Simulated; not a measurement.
## Molecular dynamics, step by step

C₃H₇O₃, doublet, PBE0-D4/def2-SVP. Settings (timestep in fs, temperature in K, friction in 1/fs; T counts 39 degrees of freedom, while the starting velocities carry no drift of the centre of mass, so T starts below the set value):

```yaml
hamiltonian: {xc: pbe0, dispersion: d4}
md: {n_steps: 60, timestep: 1.0, temperature: 700, ensemble: nvt_langevin, seed: 171, friction: 0.002, initial_velocities: maxwell_boltzmann}
```

Start, the saddle point found with PBE0-D4 in triple zeta (not stationary at another level):

```
13
angstrom
H 0.3470 -0.1920 -0.6495
O 1.2062 0.4580 -0.1287
C 1.3062 0.3268 1.1686
C 0.3026 -0.4974 1.9072
O 2.2456 0.8926 1.6901
O -0.6538 -0.5569 -1.0637
C -1.1048 0.2673 -2.0777
H 0.5389 -0.4916 2.9694
H -0.7013 -0.1033 1.7400
H 0.3134 -1.5221 1.5287
H -1.9308 -0.2692 -2.5680
H -0.3371 0.4859 -2.8271
H -1.5322 1.2018 -1.6895
```

```csv
step,time (fs),potential energy less the start (meV),kinetic energy (meV),T (K)
0,0.00,0.0,1085.8,646
4,4.00,535.3,541.6,322
8,8.00,524.3,617.9,368
12,12.00,35.9,1019.9,607
16,16.00,255.3,797.4,475
20,20.00,228.3,833.0,496
24,24.00,128.9,909.4,541
28,28.00,150.6,869.9,518
32,32.00,48.4,962.5,573
36,36.00,228.4,752.0,448
40,40.00,255.9,751.0,447
44,44.00,-35.8,1039.7,619
48,48.00,198.6,807.5,481
52,52.00,255.0,761.7,453
56,56.00,89.5,940.7,560
60,60.00,230.7,807.5,481
```

Step 44, positions (Å) and forces (eV/Å):

```
atom       x       y       z      Fx      Fy      Fz
  H1   0.035  -0.696  -1.297  -1.689   0.300  -0.016
  O2   1.549   0.439  -0.030  -0.686  -0.193  -0.858
  C3   1.358   0.242   1.162   1.398   0.294   1.510
  C4   0.262  -0.458   1.883   0.007   1.311   0.074
  O5   2.363   0.687   1.839  -0.383  -0.048  -0.003
  O6  -0.964  -0.636  -1.240   2.013  -0.255  -0.049
  C7  -1.389   0.578  -1.786  -1.177  -0.071   1.286
  H8   0.487  -0.625   2.959   0.041  -0.061  -0.633
  H9  -0.649   0.150   1.782  -0.063   0.006   0.065
 H10   0.087  -1.330   1.299  -0.426  -1.372  -0.283
 H11  -1.601   0.560  -2.838   0.162  -0.302  -1.302
 H12  -0.725   1.429  -1.595   0.115   0.134   0.260
 H13  -2.405   0.762  -1.342   0.690   0.259  -0.051
```

Last step (60):

H1  (-0.123, -0.752, -1.638)
O2  (1.509, 0.393, -0.053)
C3  (1.450, 0.229, 1.244)
C4  (0.236, -0.430, 1.788)
O5  (2.396, 0.598, 1.909)
O6  (-1.084, -0.638, -1.308)
C7  (-1.517, 0.656, -1.602)
H8  (0.523, -0.613, 2.814)
H9  (-0.612, 0.258, 1.785)
H10  (-0.112, -1.347, 1.192)
H11  (-1.333, 0.922, -2.730)
H12  (-0.902, 1.436, -1.081)
H13  (-2.637, 0.778, -1.551)
(Å)

The run took 4.2 min on 2 CPU threads of an AMD EPYC 7R13 (shared host), with 0.67 GiB of host memory at its peak.
